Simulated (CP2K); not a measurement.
# AM1 run of C2H2FN (SMILES FC1C=N1)

What is the vertical singlet–triplet gap of C2H2FN at AM1? 

Program for the calculation: CP2K 2026.2.

3 further runs of the same task are left out: 3 set aside as unsound or not needed.

## (1) The molecule

C2H2FN has 6 atoms, charge 0, and is taken as a singlet. SMILES: `FC1C=N1`. The shape is that of a GFN2-xTB optimisation.

Bond lengths: F1–C2 1.365 Å, C2–C3 1.441 Å, C2–N4 1.469 Å, C3–N4 1.260 Å, C2–H5 1.081 Å, C3–H6 1.062 Å. Angles: F1–C2–C3 118.8°, F1–C2–N4 117.4°, C3–C2–N4 51.3°, C2–C3–N4 65.5°, C2–N4–C3 63.2°, F1–C2–H5 110.6°, C3–C2–H5 125.3°, N4–C2–H5 121.4°, C2–C3–H6 149.6°, N4–C3–H6 144.8°.

## (2) Energy and forces at AM1

molecule.xyz reads:

```xyz
6

F     -1.558150    -0.034950    -0.625840
C     -0.205170     0.113250    -0.525380
C      0.420310    -0.068790     0.759820
N      0.566240    -1.035850    -0.034360
H      0.168890     0.744560    -1.319170
H      0.607880     0.281780     1.744930
```

gas.inp reads:

```
&FORCE_EVAL
    METHOD QS
    &DFT
        &QS
            METHOD AM1
            EPS_DEFAULT 1.0E-10
            &SE
                &COULOMB
                    CUTOFF [angstrom] 50
                    RC_RANGE [angstrom] 0
                &END
                &EXCHANGE
                    CUTOFF [angstrom] 50
                    RC_RANGE [angstrom] 0
                &END
            &END
        &END
        # cluster boundary conditions
        &POISSON
            PERIODIC NONE
            POISSON_SOLVER ANALYTIC
        &END
        # SCF settings
        &SCF
            SCF_GUESS ATOMIC
            EPS_SCF 1.0E-06
            MAX_SCF 100
            ADDED_MOS 2
            &DIAGONALIZATION
                ALGORITHM STANDARD
            &END
            &MIXING
                METHOD DIRECT_P_MIXING
                ALPHA 0.4
            &END
        &END
        &PRINT
            &MOMENTS
                PERIODIC F
                REFERENCE COM
                MAX_MOMENT 1
            &END
            &MO ON
                ENERGIES T
                OCCUPATION_NUMBERS T
                NDIGITS 6
                &EACH
                    QS_SCF 0
                &END
                ADD_LAST NUMERIC
            &END
            &HIRSHFELD OFF
            &END
        &END
    &END
    &SUBSYS
        # box in angstrom
        &CELL
            ABC 10.2 9.8 11.1
            PERIODIC NONE
        &END
        &TOPOLOGY
            COORD_FILE_NAME molecule.xyz
            COORD_FILE_FORMAT XYZ
            &CENTER_COORDINATES
            &END
        &END
    &END
    &PRINT
        &FORCES ON
        &END
    &END
&END

&GLOBAL
    PROJECT gas
    RUN_TYPE ENERGY_FORCE
    PRINT_LEVEL MEDIUM
&END
```

Launch:

```sh
$ OMP_NUM_THREADS=1 cp2k.psmp gas.inp > gas.out
```

The program printed:

```text
CP2K| version string:                                       CP2K version 2026.2
[...]
 GLOBAL| Method name                                                        CP2K
[...]
 GLOBAL| Run type                                                   ENERGY_FORCE
[...]
                             - Atoms:                                          6
[...]
                             - Spherical basis functions:                     18
[...]
 Number of electrons:                                                         22
[...]
     1 P_Mix/Diag. 0.40E+00    0.0     0.68974535       -30.3287093273 -3.03E+01
[...]
    17 DIIS/Diag.  0.25E-06    0.0     0.00000069       -35.7439684592 -1.36E-11
  *** SCF run converged in    17 steps ***
  Core-core repulsion energy [eV]:                           1331.74099113272382
  Core Hamiltonian energy [eV]:                             -1587.59170689167058
  Two-electron integral energy [eV]:                        -1433.58426108231470
  Electronic energy [eV]:                                   -2304.38383743282793
  Total energy [eV]:                                         -972.64284630010388
  Atomic reference energy [eV]:                               974.18175438781691
  Heat of formation [kcal/mol]:                                35.48806637731412
[...]
 SE_DIPOLE| Moment [Debye]         -1.01053572      -1.90466757      -1.05927256
 SE_DIPOLE| Derivative [a.u.]       0.00000000       0.00000000       0.00000000
 ENERGY| Total FORCE_EVAL ( QS ) energy [hartree]            -35.743968459207665
 FORCES| Atomic forces [hartree/bohr]
 FORCES|   Atom     x               y               z               |f|
 FORCES|      1 -2.19359244E-02  3.17551385E-03 -8.03452360E-03   2.35758825E-02
 FORCES|      2 -3.00912887E-02  8.33614156E-03 -1.81630512E-02   3.61230306E-02
 FORCES|      3  1.10378301E-02  3.30000214E-02  5.93147020E-02   6.87682265E-02
 FORCES|      4  2.72047704E-02 -6.35287163E-02 -2.80323923E-02   7.45775592E-02
 FORCES|      5  1.02705058E-02  1.30822086E-02 -1.67680762E-02   2.36177020E-02
 FORCES|      6  3.51410690E-03  5.93483084E-03  1.16833413E-02   1.35673000E-02
 FORCES| Sum    -7.77156117E-16  6.93889390E-16 -6.38378239E-16
 FORCES| Total atomic force                                       1.22187597E-15
[...]
```

It took 0.4 s on 1 thread of Arm Neoverse N1, shared host; peak memory 0.14 GiB.

## (3) The triplet

molecule.xyz is that of step 2.

mol.inp reads:

```
&GLOBAL
   PROJECT_NAME mol
   RUN_TYPE ENERGY_FORCE
   PRINT_LEVEL MEDIUM
&END GLOBAL
&FORCE_EVAL
   METHOD Quickstep
   &DFT
      CHARGE 0
      MULTIPLICITY 3
      UKS T
      &QS
         METHOD AM1
         EPS_DEFAULT 1.0E-10
         &SE
            &COULOMB
               CUTOFF [angstrom] 50
               RC_RANGE [angstrom] 0
            &END COULOMB
            &EXCHANGE
               CUTOFF [angstrom] 50
               RC_RANGE [angstrom] 0
            &END EXCHANGE
         &END SE
      &END QS
      &POISSON
         PERIODIC NONE
         POISSON_SOLVER ANALYTIC
      &END POISSON
      &SCF
         SCF_GUESS ATOMIC
         EPS_SCF 1.0E-06
         MAX_SCF 150
         &DIAGONALIZATION
            ALGORITHM STANDARD
         &END DIAGONALIZATION
         &MIXING
            METHOD DIRECT_P_MIXING
            ALPHA 0.4
         &END MIXING
      &END SCF
      &PRINT
         &MOMENTS
            PERIODIC F
            REFERENCE COM
            MAX_MOMENT 1
         &END MOMENTS
         &MO ON
            ENERGIES T
            OCCUPATION_NUMBERS T
            NDIGITS 6
            &EACH
               QS_SCF 0
            &END EACH
            ADD_LAST NUMERIC
         &END MO
         &HIRSHFELD OFF
         &END HIRSHFELD
      &END PRINT
   &END DFT
   &SUBSYS
      &CELL
         ABC [angstrom] 10.2 9.8 11.1
         PERIODIC NONE
      &END CELL
      &TOPOLOGY
         COORD_FILE_NAME molecule.xyz
         COORD_FILE_FORMAT XYZ
         &CENTER_COORDINATES
         &END CENTER_COORDINATES
      &END TOPOLOGY
   &END SUBSYS
   &PRINT
      &FORCES ON
      &END FORCES
   &END PRINT
&END FORCE_EVAL
```

Launch:

```sh
$ OMP_NUM_THREADS=1 cp2k.psmp mol.inp > mol.out
```

The program printed:

```text
CP2K| version string:                                       CP2K version 2026.2
[...]
 GLOBAL| Method name                                                        CP2K
[...]
 GLOBAL| Run type                                                   ENERGY_FORCE
[...]
                             - Atoms:                                          6
[...]
                             - Spherical basis functions:                     18
[...]
 Number of electrons:                                                         12
[...]
     1 P_Mix/Diag. 0.40E+00    0.0     0.38157512       -30.3287093273 -3.03E+01
[...]
    42 DIIS/Diag.  0.17E-06    0.0     0.00000094       -35.6337417815 -6.82E-12
  *** SCF run converged in    42 steps ***
  Core-core repulsion energy [eV]:                           1331.74099113272382
  Core Hamiltonian energy [eV]:                             -1582.82184548839359
  Two-electron integral energy [eV]:                        -1437.12514301340275
  Electronic energy [eV]:                                   -2301.38441699509485
  Total energy [eV]:                                         -969.64342586237115
  Atomic reference energy [eV]:                               974.18175438781691
  Heat of formation [kcal/mol]:                               104.65635032981587
[...]
 SE_DIPOLE| Moment [Debye]          0.02962904      -1.93125359       0.36487157
 SE_DIPOLE| Derivative [a.u.]       0.00000000       0.00000000       0.00000000
 ENERGY| Total FORCE_EVAL ( QS ) energy [hartree]            -35.633741781522211
 FORCES| Atomic forces [hartree/bohr]
 FORCES|   Atom     x               y               z               |f|
 FORCES|      1  1.27730773E-03  8.84785958E-03 -3.76404129E-03   9.69969799E-03
 FORCES|      2 -6.61546578E-02 -9.72988341E-03 -6.25250312E-02   9.15450103E-02
 FORCES|      3  3.90289505E-02  4.50446703E-02  1.41512172E-01   1.53551216E-01
 FORCES|      4  1.90400509E-02 -6.98990209E-02 -6.26306168E-02   9.57652903E-02
 FORCES|      5  1.02065625E-02  1.48292755E-02 -1.93864225E-02   2.64559012E-02
 FORCES|      6 -3.39821375E-03  1.09070990E-02  6.79394010E-03   1.32917375E-02
 FORCES| Sum     1.38777878E-16 -4.44089210E-16 -5.55111512E-17
 FORCES| Total atomic force                                       4.68568046E-16
[...]
```

It took 0.48 s on 1 thread of Arm Neoverse N1, shared host; peak memory 0.14 GiB.

## (4) What came out

At AM1:

| quantity | value |
| --- | --- |
| singlet: total energy | -35.74397 Eh |
| singlet: dipole moment | 2.40 D |
| singlet: HOMO energy | -11.09 eV |
| singlet: LUMO energy | 0.24 eV |
| singlet: HOMO–LUMO gap | 11.33 eV |
| singlet: heat of formation at this unrelaxed shape | 35.5 kcal/mol |
| singlet: largest force on an atom | 3.835 eV/Å |
| triplet: total energy | -35.63374 Eh |
| triplet: dipole moment | 1.97 D |
| triplet: HOMO energy (highest over α and β) | -8.25 eV |
| triplet: heat of formation at this unrelaxed shape | 104.7 kcal/mol |
| triplet: largest force on an atom | 7.896 eV/Å |
| vertical energy of the triplet above the singlet | 2.999 eV |

At this shape the triplet lies 3.00 eV (69 kcal/mol) above the singlet. The largest force (singlet) is 3.83 eV/Å: the shape isn't a stationary point for this species at this level.
